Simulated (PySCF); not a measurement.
Isomers of C4H4O2. Level of theory: PBE0-D3(BJ)/def2-SVP geometry optimisation, gas phase in PySCF. One conformer each; no zero-point energy, no entropy. No frequencies were run at this level. Point groups hold within 0.08 Å.

Problem. Rank from lowest to highest electronic energy at this level (kJ/mol).
A. `[O:1]=[CH:2][O:3][C:4]1=[CH:5][CH2:6]1` with O1–C2–O3–C4 0°, C2–O3–C4–C5 0°
B. `[CH:1]#[C:2][C:3](=[O:4])[O:5][CH3:6]` with C2–C3–O5–C6 180°
C. `C1=COC=CO1`
D. `[O:1]=[C:2]([OH:3])[C:4]1=[CH:5][CH2:6]1` with O1–C2–O3–H 0°, O1–C2–C4–C5 176°
E. `[O:1]=[CH:2][C:3]1=[CH:4][O:5][CH2:6]1` with O1–C2–C3–C4 180°

Solution. D (0.0), C (4.3), E (7.9), B (12.5), A (68.4).

As drawn, the lowest has an O–H bond, which the highest lacks. Neighbours about 10 kJ/mol apart or less (O=C(O)C1=CC1 and C1=COC=CO1; C1=COC=CO1 and O=CC1=COC1; O=CC1=COC1 and C#CC(=O)OC) can change places with a better method, another conformer or zero-point energy.

| SMILES | E (Eh) | E rel (kJ/mol) | dipole (D) | point group | A, B, C (MHz) |
| --- | --- | --- | --- | --- | --- |
| O=C(O)C1=CC1 | -304.64043 | 0.0 | 2.08 | – | 8133, 2814, 2121 |
| C1=COC=CO1 | -304.63879 | 4.3 | 0.00 | D2h | 6357, 5427, 2928 |
| O=CC1=COC1 | -304.63744 | 7.9 | 2.58 | Cs | 12161, 2457, 2072 |
| C#CC(=O)OC | -304.63566 | 12.5 | 1.77 | Cs | 9693, 2428, 1966 |
| O=COC1=CC1 | -304.61439 | 68.4 | 1.00 | Cs | 10586, 2666, 2161 |

Cost: 5 timed runs behind this (PBE0-D3(BJ)/def2-SVP geometry optimisation; inputs of 10 atoms) took 16 to 39 s of wall time each (median 20 s), on one thread of Arm Neoverse V1 or Arm Neoverse V2 (where recorded). Some hosts were shared, so the times are rough.
